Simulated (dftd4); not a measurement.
C2H6O, charge -1, doublet, at the geometry of the source list (a state made from the parent by changing its charge; the spin is typed, not shown lowest); D4 for pbe (dftd4).

dftd4 was given this input:
```
$ dftd4 mol.xyz --func pbe --charge -1 --json dftd4.json --noedisp --property

# file mol.xyz
9

C     -0.86930000     0.22680000     0.20460000
C      0.39090000    -0.35480000    -0.42720000
O      1.55550000     0.35850000    -0.07850000
H     -1.74190000    -0.32460000    -0.13350000
H     -0.98010000     1.27070000    -0.07670000
H     -0.81650000     0.16210000     1.29060000
H      0.49360000    -1.41380000    -0.14560000
H      0.33390000    -0.29170000    -1.51610000
H      1.63380000     0.36670000     0.88230000
```

What the program printed (banner, timings and long lists left out):

```
                    ____  _____ _____     ____  _  _
      -------------|  _ \|  ___|_   _|---|  _ \| || |------------
     |             | | | | |_    | | ___ | | | | || |_           |
     |             | |_| |  _|   | ||___|| |_| |__   _|          |
     |             |____/|_|     |_|     |____/   |_|            |
     |             ===================================           |
     |            E. Caldeweyher, S. Ehlert & S. Grimme          |
     |          Mulliken Center for Theoretical Chemistry        |
     |                    University of Bonn                     |
      -----------------------------------------------------------

Rational (Becke-Johnson) damping: pbe-D4-ATM
---------------------
  s6         1.0000
  s8         0.9595
  s9         1.0000
  a1         0.3857
  a2         4.8069
 alp        16.0000
--------------------

Atomic data, radii in Ångström:
------------------------------------------------------
   Z          R(cov)      r4/r2   hardness         EN
------------------------------------------------------
   6 C        1.0000     1.6431     0.4220     2.5500
   8 O        0.8400     1.3725     0.5869     3.4400
   1 H        0.4267     1.0622     0.4726     2.2000
------------------------------------------------------

Atomic reference systems (in atomic units):
----------------------------------------------------------------------------
   Z        #      CN     q+Z       C6(AA)   #      CN     q+Z       C6(AA)
----------------------------------------------------------------------------
   6 C      1  0.0000  6.0000      49.3833   2  0.9189  5.8288      52.1688
            3  1.9079  5.8579      35.6972   4  2.8312  5.7775      35.8445
            5  3.7487  5.7435      28.6317   6  2.9183  5.8956      32.2504
            7  0.8556  6.2103      25.6194
   8 O      1  0.0000  8.0000      15.5711   2  0.8042  7.6453      20.8489
            3  1.6112  7.4012      24.8631   4  0.9798  8.0000      14.9880
   1 H      1  0.0000  1.0000       7.6362   2  0.8942  1.0000       3.0374
----------------------------------------------------------------------------

Atomic properties (in atomic units):
----------------------------------------------------------------------------
     #    Z              CN          q      C6(AA)        C8(AA)   alpha(0)
----------------------------------------------------------------------------
     1    6 C        3.7498    -0.3493     31.2720      904.4402     8.0708
     2    6 C        3.6726    -0.1294     25.9515      750.5614     7.3833
     3    8 O        1.6552    -0.6776     26.8871      542.5953     7.0141
     4    1 H        0.9250    -0.0198      3.4245       41.3966     2.8939
     5    1 H        0.9249     0.0065      2.9473       35.6275     2.6847
     6    1 H        0.9246    -0.0026      3.1042       37.5252     2.7553
     7    1 H        0.9231    -0.0030      3.1100       37.5953     2.7579
     8    1 H        0.9243     0.0121      2.8566       34.5316     2.6431
     9    1 H        0.8050     0.1630      1.3301       16.0783     1.8115
----------------------------------------------------------------------------

Molecular properties (in atomic units):
----------------------------------------
 molecular C6                 662.7457
 molecular C8               13237.8453
----------------------------------------

Dispersion energy:      -4.9772756577325E-03 Eh

[Info] JSON dump of results written to 'dftd4.json'
```
